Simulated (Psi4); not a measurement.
# CH3NaS (SMILES C[S][Na]), step by step, part 2 of 2

Psi4 1.11. Earlier steps stand in the parts before.

### 3 Vibrational wavenumbers at HF-3c/MINIX (density fitting) (run 2)

Input file ch3nas.xyz:

```xyz
6
CH3NaS
C     -0.464634     0.339145    -0.430337
S     -0.159485    -1.248254     0.473975
Na     2.024600    -1.076250     1.612189
H     -1.482142     0.343673    -0.814753
H      0.203998     0.459185    -1.276021
H     -0.355688     1.208256     0.208513
```

Input file ch3nas.py:

```python
import psi4

psi4.set_memory(1600000000)
psi4.set_num_threads(1)
psi4.core.set_output_file('run.log', False)

with open('ch3nas.xyz') as f:
    atoms = ''.join(f.readlines()[2:])
geom = psi4.geometry('0 1\n' + atoms + 'symmetry c1')

psi4.set_options({
    'reference': 'rks',
    't': 298.15,
    'rotational_symmetry_number': 1,
})

energy_value = psi4.frequencies('hf-3c')
print(f'total energy {energy_value:.8f} hartree = {energy_value * 27.211386:.5f} eV')
```

On the command line:

```console
$ python ch3nas.py
```

run.log (excerpt; [...] marks lines left out):

```text
[...]
  Running in c1 symmetry.
[...]
  Nuclear repulsion =   99.548621722060219
[...]
  Multiplicity = 1
[...]
  Nalpha       = 18
  Nbeta        = 18
[...]
    Number of basis functions: 31
[...]
   @DF-RKS iter   1:  -595.77077798904020   -1.30833e+00   7.50536e-03 DIIS/ADIIS
[...]
  -Total Gradient:
     Atom            X                  Y                   Z
    ------   -----------------  -----------------  -----------------
       1        0.000013868273    -0.000019239871    -0.000030128351
       2        0.000062434436     0.000069083879     0.000035702216
       3       -0.000074116765    -0.000012309101    -0.000045652618
       4       -0.000019711583    -0.000020920681     0.000003165622
       5        0.000012366620     0.000003145465     0.000013283587
       6        0.000005159020    -0.000019759693     0.000023629541
[...]
   @DF-RKS iter  12:  -595.83915580518169    0.00000e+00   2.71050e-09 DIIS
[...]
  @DF-RKS Final Energy:  -595.83915580518169
   => Energetics <=
    Nuclear Repulsion Energy =             99.5486217220602185
    One-Electron Energy =               -1028.4186632178386844
    Two-Electron Energy =                 333.0412538565002478
    Total Energy =                       -595.8391558051816901
[...]
  ==> Harmonic Vibrational Analysis <==
[...]
  Freq [cm^-1]                 22.2596i            90.9295             326.5017
[...]
  IR activ [km/mol]             4.1274             29.5331             30.1380
[...]
  Freq [cm^-1]                 811.9541           1100.0994           1107.8664
[...]
  IR activ [km/mol]             1.8255             16.2300             15.6418
[...]
  Freq [cm^-1]                1622.0120           1758.9144           1760.0545
[...]
  IR activ [km/mol]            34.9141              2.8169              4.2455
[...]
  Freq [cm^-1]                3529.4129           3666.5798           3677.6786
[...]
  IR activ [km/mol]            32.6513             33.8939             30.2446
[...]
  Total E_0, Enthalpy at 0 [K]                                                         -595.79484088 [Eh]
[...]
  Total H, Enthalpy at  298.15 [K]                                                     -595.78979359 [Eh]
[...]
  Total G, Gibbs energy at  298.15 [K]                                                 -595.82241381 [Eh]
[...]
```

On the terminal:

```text
Warning: thermodynamics relations excluded imaginary frequencies: ['22.2596i']
Warning: used thermodynamics relations inappropriate for low-frequency modes: ['90.9295' '326.5017']
total energy -595.83915581 hartree = -16213.60926 eV
```

Run time: 5.7 s. Hardware: 1 thread of Intel Xeon 6975P-C (Granite Rapids), shared host; peak memory 0.27 GiB.

### 4 The energy at MP2/def2-TZVPP (density fitting, density fitting for correlation) (run 3)

Input file job.py:

```python
import psi4

psi4.set_memory('1600 MB')
psi4.set_num_threads(1)
psi4.set_output_file('run.log', False)

mol = psi4.geometry("""
0 1
C
S 1 1.852223
Na 2 2.468875 1 108.12687
H 1 1.087713 2 109.28277 3 -171.60904
H 1 1.084739 4 107.49502 2 121.71118
H 1 1.084137 5 107.98394 4 -115.58449
""")

options = {'reference': 'rhf', 'num_frozen_docc': 7}
psi4.set_options(options)

e, wfn = psi4.energy('mp2/def2-TZVPP', molecule=mol, return_wfn=True)
print(f'mp2/def2-TZVPP energy: {e:.10f} Eh')
```

On the command line:

```console
$ python job.py
```

run.log (excerpt; [...] marks lines left out):

```text
[...]
  Running in c1 symmetry.
[...]
  Nuclear repulsion =   99.548630524490946
[...]
  Multiplicity = 1
[...]
  Nalpha       = 18
  Nbeta        = 18
[...]
    Number of basis functions: 147
[...]
   @DF-RHF iter   1:  -598.95173035400001   -6.09626e-01   2.73052e-03 DIIS/ADIIS
[...]
   @DF-RHF iter  12:  -599.04518823146748   -1.03455e-11   3.22829e-09 DIIS
[...]
    Orbital Energies [Eh]
    ---------------------
    Doubly Occupied:
       1A    -91.835829     2A    -40.488901     3A    -11.199025
       4A     -8.840205     5A     -6.521870     6A     -6.520841
       7A     -6.520623     8A     -2.811193     9A     -1.533799
      10A     -1.533450    11A     -1.532984    12A     -0.941529
      13A     -0.755481    14A     -0.528861    15A     -0.527095
      16A     -0.404742    17A     -0.279734    18A     -0.266280
[...]
  @DF-RHF Final Energy:  -599.04518823146748
   => Energetics <=
    Nuclear Repulsion Energy =             99.5486305244909460
    One-Electron Energy =               -1031.1027534157030914
    Two-Electron Energy =                 332.5089346597446820
    Total Energy =                       -599.0451882314674776
[...]
 Multipole Moments:
 ------------------------------------------------------------------------------------
     Multipole            Electronic (a.u.)      Nuclear  (a.u.)        Total (a.u.)
 ------------------------------------------------------------------------------------
 L = 1.  Multiply by 2.5417464519 to convert [e a0] to [Debye]
 Dipole X            :          0.0002805            0.0015503            0.0018309
 Dipole Y            :         -7.0020951            3.7079990           -3.2940961
 Dipole Z            :          7.5132156           -6.7246710            0.7885446
 Magnitude           :                                                    3.3871633
[...]
```

On the terminal:

```text
mp2/def2-TZVPP energy: -599.5759647620 Eh
```

Wall time 2.1 s (1 thread of Intel Xeon 6975P-C (Granite Rapids), shared host); peak memory 0.27 GiB.

### 5 Outcome

The summary covers parts 1 to 2.

| quantity | value |
| --- | --- |
| run 1, HF-3c/MINIX: total energy at the end | -595.83916 Eh |
| run 1, HF-3c/MINIX: dipole moment | 7.65 D |
| run 1, HF-3c/MINIX: HOMO energy | -6.61 eV |
| run 1, HF-3c/MINIX: LUMO energy | 0.38 eV |
| run 1, HF-3c/MINIX: HOMO–LUMO gap | 6.99 eV |
| run 2, HF-3c/MINIX: lowest harmonic wavenumber | 22i cm⁻¹ (imaginary) |
| run 2, HF-3c/MINIX: highest harmonic wavenumber | 3678 cm⁻¹ |
| run 3, MP2/def2-TZVPP: total energy | -599.57596 Eh |
| run 3, MP2/def2-TZVPP: HOMO energy (Hartree–Fock orbitals) | -7.25 eV |
| run 3, MP2/def2-TZVPP: LUMO energy (Hartree–Fock orbitals) | -0.34 eV |
| run 3, MP2/def2-TZVPP: HOMO–LUMO gap (Hartree–Fock orbitals) | 6.91 eV |
| run 3, MP2/def2-TZVPP: correlation energy (7 core orbitals frozen) | -530.8 mEh |

What this shows: The optimisation (run 1, HF-3c/MINIX) took 8 steps and changed the energy by -0.443 eV. 1 mode is imaginary (lowest 22i cm⁻¹); so small a value may be numerical noise or a very soft motion.
